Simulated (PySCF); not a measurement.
Compound: C2H4FNS.
Z-matrix (Å and degrees, PBE0-D3(BJ)/def2-SVP geometry), rows numbered from 1:
```
N 
C   1  1.3325
S   2  1.6460  1  125.82
C   2  1.5095  1  114.23  3  -179.96
F   4  1.3773  2  111.93  1    -0.40
H   1  1.0135  2  119.92  3   179.48
H   1  1.0122  2  119.20  3     0.68
H   4  1.1012  2  108.79  1   120.42
H   4  1.1009  2  108.88  1  -121.43
```

Computed at PBE0/pcSseg-1 (PySCF, non-relativistic), with Q(14N) = 0.02044 b, Q(33S) = −0.0678 b: N1, 14N (I = 1): χzz = -3.793 MHz, η = 0.121; S3, 33S (I = 3/2): χzz = 35.33 MHz, η = 0.758.

**Question.** Where would the pure quadrupole (NQR) lines of 14N at N1 fall for the rigid, isolated species?

**Answer.** From ν± = (3/4)|χ|(1 ± η/3) and ν0 = |χ|η/2: ν+ 2.959 MHz, ν− 2.731 MHz, ν0 0.229 MHz (nitrogen bound to a thiocarbonyl carbon).

**Question.** Where would the pure quadrupole (NQR) lines of 33S at S3 fall for the rigid, isolated species?

**Answer.** From ν = (|χ|/2)√(1 + η²/3): ν = 19.28 MHz (thiocarbonyl sulfur).

In a crystal, neighbours and librations shift these lines. The basis is small and wasn't made for field gradients, so the couplings can be 20 % off.

These values come from a run that also computed NMR shieldings. Time: 7.2 s of wall time. Hardware: an Arm Neoverse V1 with one thread, shared host.

One conformer stands for the species.
